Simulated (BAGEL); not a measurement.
# CH2ClFO2 (SMILES OC(O)(F)Cl): HF/6-31G(d) (density fitting with qzvpp-jkfit, spherical functions)

Aim: the energy change on altering one bond length of CH2ClFO2 at HF/6-31G* (density fitting with qzvpp-jkfit, spherical functions), from 2 runs. 

The results are computed with BAGEL 1.2.2.

1 further run of the same task is left out (set aside as unsound or not needed).

## (1) The system as given

CH2ClFO2: 7 atoms, total charge 0, spin state singlet. SMILES: `OC(O)(F)Cl`. The coordinates come from a PBE0-D4/def2-TZVP relaxation. This is one conformer, not always the lowest.

Bond lengths: O1–C2 1.362 Å, C2–O3 1.361 Å, C2–F4 1.344 Å, C2–Cl5 1.788 Å, O1–H6 0.963 Å, O3–H7 0.966 Å. Angles: O1–C2–O3 114.2°, O1–C2–F4 105.3°, O1–C2–Cl5 112.0°, O3–C2–F4 110.8°, O3–C2–Cl5 106.1°, F4–C2–Cl5 108.3°, C2–O1–H6 108.2°, C2–O3–H7 107.0°.

## (2) The energy at HF/6-31G(d) (density fitting with qzvpp-jkfit, spherical functions)

Contents of input.json:

```json
{ "bagel": [

{
  "title": "molecule",
  "basis": "6-31gs.json",
  "df_basis": "qzvpp-jkfit",
  "angstrom": true,
  "geometry": [
    { "atom": "O", "xyz": [   -1.014300,    0.070500,    0.637700 ] },
    { "atom": "C", "xyz": [   -0.053000,   -0.102500,   -0.311200 ] },
    { "atom": "O", "xyz": [    1.217700,   -0.108700,    0.177100 ] },
    { "atom": "F", "xyz": [   -0.343500,   -1.273800,   -0.902000 ] },
    { "atom": "Cl", "xyz": [   -0.100800,    1.181500,   -1.554500 ] },
    { "atom": "H", "xyz": [   -0.894100,    0.941300,    1.031900 ] },
    { "atom": "H", "xyz": [    1.249300,   -0.776200,    0.875200 ] }
  ]
},
{
  "title": "hf",
  "charge": 0
},
{
  "title": "print",
  "file": "orbitals.molden",
  "orbitals": true
}

]}
```

The basis set 6-31G* is read from a file made from the Basis Set Exchange's data (not shown).

Run with:

```sh
$ BAGEL_NUM_THREADS=1 BAGEL input.json > input.out
```

What it wrote:

```text
* using 1 threads per process

  ===============================================================
  ===============================================================

  *** Geometry ***

  { "atom" : "O", "xyz" : [     -1.916749,      0.133226,      1.205078 ] },
  { "atom" : "C", "xyz" : [     -0.100155,     -0.193697,     -0.588083 ] },
  { "atom" : "O", "xyz" : [      2.301120,     -0.205413,      0.334670 ] },
  { "atom" : "F", "xyz" : [     -0.649121,     -2.407133,     -1.704533 ] },
  { "atom" : "Cl", "xyz" : [     -0.190484,      2.232711,     -2.937579 ] },
  { "atom" : "H", "xyz" : [     -1.689604,      1.778799,      1.950008 ] },
  { "atom" : "H", "xyz" : [      2.360835,     -1.466805,      1.653888 ] },

  Number of auxiliary basis functions:      470

  Since a DF basis is specified, we compute 2- and 3-index integrals:
    o Being stored without compression. Storage requirement is 0.023 GB

  Number of basis functions:       78
  Number of electrons      :       50

    * METHOD: MOLECULE                             0.20

  *** RHF ***

  === Nuclear Repulsion ===
   251.2787348496

      * DIIS with orbital gradients will be used.

  === RHF iteration (6-31gs.json) ===
      0       -747.38416740          0.02565140           0.05
      1       -747.57364891          0.01604056           0.05
      2       -747.66251237          0.00148856           0.05
      3       -747.66401893          0.00049378           0.05
      4       -747.66415500          0.00010912           0.05
      5       -747.66416657          0.00004065           0.05
      6       -747.66416798          0.00001406           0.05
      7       -747.66416815          0.00000375           0.05
      8       -747.66416816          0.00000161           0.05
      9       -747.66416817          0.00000064           0.05
     10       -747.66416817          0.00000024           0.06
     11       -747.66416817          0.00000009           0.05
     12       -747.66416817          0.00000004           0.06
     13       -747.66416817          0.00000001           0.05
     14       -747.66416817          0.00000000           0.06
    * SCF iteration converged.

    * Permanent dipole moment:
           (   -0.173733,    -0.174467,    -1.068793) a.u.

    * METHOD: HF                                   0.96

    * METHOD: PRINT                                0.01

  ===============================================================
```

Run time: 1.5 s. Hardware: 1 thread of Arm Neoverse V2, shared host; peak memory 0.11 GiB.

## (3) The distorted shape, same level

Contents of input.json:

```json
{ "bagel" : [

{
  "title" : "molecule",
  "basis" : "6-31gs.json",
  "df_basis" : "qzvpp-jkfit",
  "angstrom" : true,
  "geometry" : [
    { "atom" : "O", "xyz" : [      -1.158464,       0.096444,       0.780004 ] },
    { "atom" : "C", "xyz" : [      -0.053000,      -0.102500,      -0.311200 ] },
    { "atom" : "O", "xyz" : [       1.217700,      -0.108700,       0.177100 ] },
    { "atom" : "F", "xyz" : [      -0.343500,      -1.273800,      -0.902000 ] },
    { "atom" : "Cl", "xyz" : [      -0.100800,       1.181500,      -1.554500 ] },
    { "atom" : "H", "xyz" : [      -1.038264,       0.967244,       1.174204 ] },
    { "atom" : "H", "xyz" : [       1.249300,      -0.776200,       0.875200 ] }
  ]
},

{
  "title" : "hf"
},

{
  "title" : "print",
  "file" : "orbitals.molden",
  "orbitals" : true
}

]}
```

The basis set 6-31G* is read from a file made from the Basis Set Exchange's data (not shown).

Run with:

```sh
$ BAGEL_NUM_THREADS=1 BAGEL input.json > input.out
```

What it wrote:

```text
* using 1 threads per process

  ===============================================================
  ===============================================================

  *** Geometry ***

  { "atom" : "O", "xyz" : [     -2.189180,      0.182253,      1.473994 ] },
  { "atom" : "C", "xyz" : [     -0.100155,     -0.193697,     -0.588083 ] },
  { "atom" : "O", "xyz" : [      2.301120,     -0.205413,      0.334670 ] },
  { "atom" : "F", "xyz" : [     -0.649121,     -2.407133,     -1.704533 ] },
  { "atom" : "Cl", "xyz" : [     -0.190484,      2.232711,     -2.937579 ] },
  { "atom" : "H", "xyz" : [     -1.962035,      1.827826,      2.218924 ] },
  { "atom" : "H", "xyz" : [      2.360835,     -1.466805,      1.653888 ] },

  Number of auxiliary basis functions:      470

  Since a DF basis is specified, we compute 2- and 3-index integrals:
    o Being stored without compression. Storage requirement is 0.023 GB

  Number of basis functions:       78
  Number of electrons      :       50

    * METHOD: MOLECULE                             0.19

  *** RHF ***

  === Nuclear Repulsion ===
   244.3021608385

      * DIIS with orbital gradients will be used.

  === RHF iteration (6-31gs.json) ===
      0       -747.32473359          0.02722104           0.06
      1       -747.51025665          0.01866776           0.05
      2       -747.63425748          0.00164207           0.06
      3       -747.63608192          0.00063562           0.05
      4       -747.63632129          0.00014174           0.06
      5       -747.63633935          0.00005063           0.05
      6       -747.63634155          0.00001865           0.06
      7       -747.63634186          0.00000459           0.06
      8       -747.63634187          0.00000211           0.06
      9       -747.63634188          0.00000083           0.07
     10       -747.63634188          0.00000032           0.06
     11       -747.63634188          0.00000013           0.06
     12       -747.63634188          0.00000006           0.05
     13       -747.63634188          0.00000002           0.06
     14       -747.63634188          0.00000001           0.06
    * SCF iteration converged.

    * Permanent dipole moment:
           (   -0.375054,    -0.159046,    -0.845925) a.u.

    * METHOD: HF                                   1.01

    * METHOD: PRINT                                0.01

  ===============================================================
```

Wall time 1.5 s (1 thread of Arm Neoverse V2, shared host); peak memory 0.11 GiB.

## (4) Results

At HF/6-31G* (density fitting with qzvpp-jkfit, spherical functions):

```
                                                         quantity          value
                                        first shape: total energy  -747.66417 Eh
                                       first shape: dipole moment         2.79 D
                                         first shape: HOMO energy      -12.70 eV
                                         first shape: LUMO energy        4.94 eV
                                       first shape: HOMO–LUMO gap       17.64 eV
                                    distorted shape: total energy  -747.63634 Eh
                                   distorted shape: dipole moment         2.39 D
                                     distorted shape: HOMO energy      -12.83 eV
                                     distorted shape: LUMO energy        4.70 eV
                                   distorted shape: HOMO–LUMO gap       17.53 eV
energy change with the O1–C2 bond stretched from 1.362 to 1.566 Å       0.757 eV
```

In words: With the O1–C2 bond stretched from 1.362 to 1.566 Å the energy rises by 0.76 eV (73.1 kJ/mol). The first shape isn't relaxed at this level, so the change isn't measured from a minimum.
